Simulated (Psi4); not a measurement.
ClNa, charge -1, doublet, at the geometry of the source list (a state made from the parent by changing its charge; the spin is typed, not shown lowest) (a gas-phase anion, which may not be bound at this level).

The Psi4 input:
```
memory 2 GB

molecule mol {
-1 2
  Na   -0.689200   -0.608700   -0.647300
  Cl    0.689200    0.608700    0.647300
}

set basis 6-31g*
set reference uks

energy('cam-b3lyp')
print_variables()
```

Problem. What is the computed total energy (CAM-B3LYP/6-31G* run with Psi4)?

Solution. -622.5571 Eh

Problem. Estimate the number of basis functions that CAM-B3LYP/6-31G* returns for this input.

Solution. 38

A gas-phase anion may not be bound at this level; its values then depend on the basis.

These values belong to the state on which the SCF converged, which isn't shown to be the lowest.
